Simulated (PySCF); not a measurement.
H2O2, triplet, at the geometry of the source list (a higher spin typed on purpose: for a closed-shell molecule this is an excited state), atoms displaced at random by about 0.08 Å a coordinate; PySCF with HF/6-31G, gradient by finite differences.

The PySCF input:
```python
from pyscf import gto, scf

mol = gto.M(
    atom='''
O    -0.73276144    0.01514274    0.26629753
O     0.66022269    0.12768477   -0.35355548
H    -1.19750614   -0.07210951   -0.52244127
H     1.21705499    0.07006116    0.46433460
''',
    basis='6-31g',
    spin=2,
    verbose=4,
)

mf = scf.UHF(mol)
mf.conv_tol = 1e-11
mf.kernel()
scan, done = mf.as_scanner(), []
scan.scf_summary = {}
def energy(d):
    c = mol.atom_coords()
    c[3, 1] += d
    e = scan(mol.set_geom_(c, unit='Bohr', inplace=False))
    done.append(scan.converged)
    return e
h = 1e-3
fd = (energy(h) - energy(-h)) / (2 * h)
print('dE/dx =', fd)
```

It wrote (shortened):

```
PySCF version 2.14.0

[INPUT] verbose = 4
[INPUT] num. atoms = 4
[INPUT] num. electrons = 18
[INPUT] charge = 0
[INPUT] spin (= nelec alpha-beta = 2S) = 2
[INPUT] symmetry False subgroup None
[INPUT] Mole.unit = angstrom
[INPUT] Symbol           X                Y                Z      unit          X                Y                Z       unit  Magmom
[INPUT]  1 O     -0.732761440000   0.015142740000   0.266297530000 AA   -1.384718436242   0.028615631375   0.503229399348 Bohr   0.0
[INPUT]  2 O      0.660222690000   0.127684770000  -0.353555480000 AA    1.247640065324   0.241289245578  -0.668123027039 Bohr   0.0
[INPUT]  3 H     -1.197506140000  -0.072109510000  -0.522441270000 AA   -2.262958637085  -0.136267224877  -0.987270916470 Bohr   0.0
[INPUT]  4 H      1.217054990000   0.070061160000   0.464334600000 AA    2.299900609635   0.132396404369   0.877465224159 Bohr   0.0

nuclear repulsion = 35.6457106098731
number of shells = 14
number of NR pGTOs = 52
number of NR cGTOs = 22
basis = 6-31g
ecp = {}

******** <class 'pyscf.scf.uhf.UHF'> ********
method = UHF
initial guess = minao
damping factor = 0
level_shift factor = 0
DIIS = <class 'pyscf.scf.diis.CDIIS'>
diis_start_cycle = 1
diis_space = 8
diis_damp = 0
SCF conv_tol = 1e-11
SCF conv_tol_grad = None
SCF max_cycles = 50
direct_scf = True
direct_scf_tol = 1e-13
number electrons alpha = 10  beta = 8
Set gradient conv threshold to 3.16228e-06
init E= -150.519373980938

cycle= 1 E= -150.56025540515  delta_E= -0.0409  |g|= 0.242  |ddm|= 1.71
cycle= 2 E= -150.595232378089  delta_E= -0.035  |g|= 0.091  |ddm|= 0.249
cycle= 3 E= -150.600450555473  delta_E= -0.00522  |g|= 0.0444  |ddm|= 0.175
cycle= 4 E= -150.60202490627  delta_E= -0.00157  |g|= 0.0167  |ddm|= 0.066
cycle= 5 E= -150.60231738908  delta_E= -0.000292  |g|= 0.01  |ddm|= 0.031
cycle= 6 E= -150.60241616394  delta_E= -9.88e-05  |g|= 0.00415  |ddm|= 0.0154
cycle= 7 E= -150.602471376838  delta_E= -5.52e-05  |g|= 0.00267  |ddm|= 0.0132
cycle= 8 E= -150.60249955309  delta_E= -2.82e-05  |g|= 0.00274  |ddm|= 0.0069
cycle= 9 E= -150.602471259676  delta_E= 2.83e-05  |g|= 0.00245  |ddm|= 0.00676
cycle= 10 E= -150.602383940098  delta_E= 8.73e-05  |g|= 0.000817  |ddm|= 0.0372
cycle= 11 E= -150.602380747912  delta_E= 3.19e-06  |g|= 0.00032  |ddm|= 0.008
cycle= 12 E= -150.602380795866  delta_E= -4.8e-08  |g|= 0.000127  |ddm|= 0.00188
cycle= 13 E= -150.602380837994  delta_E= -4.21e-08  |g|= 9.07e-05  |ddm|= 0.000423
cycle= 14 E= -150.602380869149  delta_E= -3.12e-08  |g|= 8.94e-05  |ddm|= 0.000253
cycle= 15 E= -150.602380876032  delta_E= -6.88e-09  |g|= 8.95e-05  |ddm|= 7.23e-05
cycle= 16 E= -150.602380848166  delta_E= 2.79e-08  |g|= 8.68e-05  |ddm|= 0.000208
cycle= 17 E= -150.602380617977  delta_E= 2.3e-07  |g|= 5.8e-05  |ddm|= 0.00195
cycle= 18 E= -150.602380508433  delta_E= 1.1e-07  |g|= 2.22e-05  |ddm|= 0.00209
cycle= 19 E= -150.602380502802  delta_E= 5.63e-09  |g|= 9.58e-06  |ddm|= 0.000516
cycle= 20 E= -150.602380502441  delta_E= 3.61e-10  |g|= 3.52e-06  |ddm|= 0.000116
cycle= 21 E= -150.60238050242  delta_E= 2.07e-11  |g|= 1.43e-06  |ddm|= 3.52e-05
cycle= 22 E= -150.602380502426  delta_E= -5.97e-12  |g|= 8.64e-07  |ddm|= 7.85e-06
Extra cycle  E= -150.602380502428  delta_E= -1.39e-12  |g|= 6.65e-07  |ddm|= 1.33e-06
converged SCF energy = -150.602380502428  <S^2> = 2.0400227  2S+1 = 3.0265642
Create scanner for <class 'pyscf.scf.uhf.UHF'>

WARN: Mole.unit (angstrom) is changed to Bohr

New geometry
   1 O     -0.732761440000   0.015142740000   0.266297530000 AA   -1.384718436242   0.028615631375   0.503229399348 Bohr
   2 O      0.660222690000   0.127684770000  -0.353555480000 AA    1.247640065324   0.241289245578  -0.668123027039 Bohr
   3 H     -1.197506140000  -0.072109510000  -0.522441270000 AA   -2.262958637085  -0.136267224877  -0.987270916470 Bohr
   4 H      1.217054990000   0.070590337211   0.464334600000 AA    2.299900609635   0.133396404369   0.877465224159 Bohr

******** <class 'pyscf.scf.hf.UHF_Scanner'> ********
method = UHF_Scanner
initial guess = minao
damping factor = 0
level_shift factor = 0
DIIS = <class 'pyscf.scf.diis.CDIIS'>
diis_start_cycle = 1
diis_space = 8
diis_damp = 0
SCF conv_tol = 1e-11
SCF conv_tol_grad = None
SCF max_cycles = 50
direct_scf = True
direct_scf_tol = 1e-13
number electrons alpha = 10  beta = 8
Set gradient conv threshold to 3.16228e-06
init E= -150.602407156696
cycle= 1 E= -150.602386697292  delta_E= 2.05e-05  |g|= 6.04e-05  |ddm|= 0.000225
cycle= 2 E= -150.602386702221  delta_E= -4.93e-09  |g|= 3.01e-05  |ddm|= 8.37e-05
cycle= 3 E= -150.602386704242  delta_E= -2.02e-09  |g|= 1.34e-05  |ddm|= 7.32e-05
cycle= 4 E= -150.602386704551  delta_E= -3.09e-10  |g|= 8.62e-06  |ddm|= 2.07e-05
cycle= 5 E= -150.602386704786  delta_E= -2.35e-10  |g|= 3.88e-06  |ddm|= 2.57e-05
cycle= 6 E= -150.602386704842  delta_E= -5.68e-11  |g|= 2.28e-06  |ddm|= 1.27e-05
cycle= 7 E= -150.602386704863  delta_E= -2.05e-11  |g|= 1.65e-06  |ddm|= 7.61e-06
cycle= 8 E= -150.602386704874  delta_E= -1.1e-11  |g|= 1.68e-06  |ddm|= 3.9e-06
cycle= 9 E= -150.602386704877  delta_E= -2.79e-12  |g|= 1.69e-06  |ddm|= 8.95e-07
Extra cycle  E= -150.602386704885  delta_E= -8.53e-12  |g|= 1.74e-06  |ddm|= 2.93e-06
converged SCF energy = -150.602386704885  <S^2> = 2.0400218  2S+1 = 3.0265636

WARN: Mole.unit (angstrom) is changed to Bohr

New geometry
   1 O     -0.732761440000   0.015142740000   0.266297530000 AA   -1.384718436242   0.028615631375   0.503229399348 Bohr
   2 O      0.660222690000   0.127684770000  -0.353555480000 AA    1.247640065324   0.241289245578  -0.668123027039 Bohr
   3 H     -1.197506140000  -0.072109510000  -0.522441270000 AA   -2.262958637085  -0.136267224877  -0.987270916470 Bohr
   4 H      1.217054990000   0.069531982789   0.464334600000 AA    2.299900609635   0.131396404369   0.877465224159 Bohr

******** <class 'pyscf.scf.hf.UHF_Scanner'> ********
method = UHF_Scanner
initial guess = minao
damping factor = 0
level_shift factor = 0
DIIS = <class 'pyscf.scf.diis.CDIIS'>
diis_start_cycle = 1
diis_space = 8
diis_damp = 0
SCF conv_tol = 1e-11
SCF conv_tol_grad = None
SCF max_cycles = 50
direct_scf = True
direct_scf_tol = 1e-13
number electrons alpha = 10  beta = 8
Set gradient conv threshold to 3.16228e-06
init E= -150.602332911587
cycle= 1 E= -150.602374238859  delta_E= -4.13e-05  |g|= 0.000121  |ddm|= 0.000451
cycle= 2 E= -150.602374258657  delta_E= -1.98e-08  |g|= 6.04e-05  |ddm|= 0.000168
cycle= 3 E= -150.602374266792  delta_E= -8.14e-09  |g|= 2.72e-05  |ddm|= 0.000147
cycle= 4 E= -150.602374268028  delta_E= -1.24e-09  |g|= 1.69e-05  |ddm|= 4.14e-05
cycle= 5 E= -150.602374268965  delta_E= -9.37e-10  |g|= 7.41e-06  |ddm|= 5.24e-05
cycle= 6 E= -150.602374269159  delta_E= -1.93e-10  |g|= 3.67e-06  |ddm|= 2.44e-05
cycle= 7 E= -150.602374269209  delta_E= -5.01e-11  |g|= 2.13e-06  |ddm|= 1.39e-05
cycle= 8 E= -150.602374269225  delta_E= -1.68e-11  |g|= 2.18e-06  |ddm|= 4.93e-06
cycle= 9 E= -150.602374269209  delta_E= 1.68e-11  |g|= 1.98e-06  |ddm|= 4.98e-06
cycle= 10 E= -150.602374269151  delta_E= 5.76e-11  |g|= 9.06e-07  |ddm|= 2.67e-05
cycle= 11 E= -150.602374269145  delta_E= 6.25e-12  |g|= 5.89e-07  |ddm|= 9.97e-06
Extra cycle  E= -150.602374269146  delta_E= -1.02e-12  |g|= 5.47e-07  |ddm|= 9.98e-07
converged SCF energy = -150.602374269146  <S^2> = 2.0400238  2S+1 = 3.0265649
dE/dx = -0.0062178697248782555
```
